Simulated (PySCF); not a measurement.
**Two-photon absorption: 1-fluoropropane (CCCF, C3H7F)**

Cartesian coordinates in Å; atom numbers follow the order of the lines, from 1:
```xyz
11

C    -1.2108   -0.0104    0.4732
C    -0.0034   -0.5350   -0.2858
C     1.1490    0.4343   -0.2264
F     2.2382   -0.0624   -0.9219
H    -0.9829    0.1385    1.5321
H    -2.0464   -0.7091    0.4106
H    -1.5502    0.9474    0.0695
H     0.3212   -1.4939    0.1288
H    -0.2600   -0.7120   -1.3346
H     1.4680    0.6089    0.8068
H     0.8804    1.3964   -0.6757
```

Theory: TDDFT CAM-B3LYP/def2-TZVPD excited states, vertical, gas phase in PySCF. Geometry: PBE0-D3(BJ)/def2-TZVP.

How strongly do the lowest singlets absorb one photon, and two photons of half the energy?

δ for parallel linear polarisation; σ at the peak of a Lorentzian of half width 0.1 eV, single beam; Ω is circular over linear.
```tsv
state	E (eV)	f	photon λ (nm)	δ (au)	σ (GM)	Ω	main
S1	8.71	0.009	285	43.7	1.22	1.50	HOMO→LUMO 0.70, HOMO→LUMO+1 0.20
S2	8.82	0.007	281	44.9	1.28	0.45	HOMO−1→LUMO 0.80, HOMO−1→LUMO+1 0.13
S3	9.03	0.000	275	2.19	0.07	1.50	HOMO→LUMO+1 0.53, HOMO−2→LUMO 0.18
S4	9.09	0.006	273	3.44	0.10	0.88	HOMO−1→LUMO+1 0.71, HOMO−1→LUMO 0.11
S5	9.48	0.056	262	<0.1	0.00	–	HOMO→LUMO+2 0.62, HOMO−2→LUMO 0.15
S6	9.59	0.051	259	0.77	0.03	1.44	HOMO−1→LUMO+2 0.91
```

Among these, the strongest one-photon state is S5, the strongest two-photon state S2, with a dipole change of 1.7 D (relaxed, norm of the difference vector).

The PySCF run behind this (11 atoms in its input) took 26 s (wall time) on one thread of Intel Xeon 6975P-C. The host was shared with other jobs, which can slow a run.
